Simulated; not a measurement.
**How the smallest direct gap on the k points sampled of 1T (CdI2-type) PtS2 moves with the method**

No measured value is used here.

```json
[
 {"level (code)": "LDA", "value (eV)": "0.74", "cell (Å³/atom)": "18.26"},
 {"level (code)": "PBE", "value (eV)": "1.56", "cell (Å³/atom)": "23.91"},
 {"level (code)": "PBE+SOC", "value (eV)": "1.55", "cell (Å³/atom)": "23.89"},
 {"level (code)": "PBE-D4", "value (eV)": "0.69", "cell (Å³/atom)": "17.38"},
 {"level (code)": "r²SCAN", "value (eV)": "1.40", "cell (Å³/atom)": "20.41"},
 {"level (code)": "PBE0", "value (eV)": "3.21", "cell (Å³/atom)": "23.11"},
 {"level (code)": "Hartree–Fock", "value (eV)": "7.77", "cell (Å³/atom)": "18.26"}
]
```

At these levels the smallest gap is indirect and lower: LDA 0.45, PBE 1.46, PBE+SOC 1.46, PBE-D4 0.02, r²SCAN 1.24, PBE0 3.03, Hartree–Fock 6.80 eV. Computed values are for a static lattice. Levels without +SOC have no spin–orbit coupling; where heavier elements are present it shifts gaps, mostly down, and can invert bands.  PBE, PBE+SOC, r²SCAN, PBE0: for this layered solid the relaxed cell lies over 5 % above the published volume, where the minimum can be shallow. PBE, PBE+SOC, r²SCAN, PBE0: the cell comes from a level without a dispersion term, which matters for the spacing of layers, chains or molecules. Values are at the level's own equilibrium cell; LDA at a fixed cell, not relaxed at this level and not confirmed as the measured one; Hartree–Fock at a fixed cell, not relaxed at this level and not confirmed as the measured one. Cutoffs and k meshes differ between the levels. The program's density-functional and Hartree–Fock values are scalar-relativistic unless marked +SOC, with PAW data made under PBE.

The program is a code for electronic structure.
